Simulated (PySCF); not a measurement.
## HOMO energy and vertical ionisation energy

ωB97X-D3(BJ)/ma-def2-TZVP single points (PySCF) on relaxed neutral molecules. The ionisation energy is the difference of two SCF energies at the neutral's structure.

| molecule | −ε(HOMO) / eV | vertical ionisation energy / eV |
| --- | --- | --- |
| cyclopentadiene, `C1=CCC=C1` (C5H6) | 8.63 | 8.48 |
| cyclohexene, `C1=CCCCC1` (C6H10) | 9.20 | ? |
| ethylene, `C=C` (C2H4) | 10.35 | 10.55 |
| cyclohexane, `C1CCCCC1` (C6H12) | 10.77 | 10.65 |
| cyclopropane, `C1CC1` (C3H6) | 10.90 | 10.93 |
| `C1CCC1` (C4H8) | 11.08 | 10.98 |

**Question.** Fit a straight line to the complete rows and predict the ionisation energy of cyclohexene, `C1=CCCCC1` (C6H10).

**Answer.** IE = -0.420 + 1.038·(−ε) (5 points, rms 0.13 eV, correlation 0.991). At 9.20 this gives 9.13 eV; the calculation itself gave 9.01 eV, so the fit is off by 0.12. One far point carries much of this line.

(cyclohexene) Structures, frequencies and single points took 35 min of wall time on 1 thread of Arm Neoverse V1 (shared host), launched as `OMP_NUM_THREADS=1 python redox_run.py task.json out`.
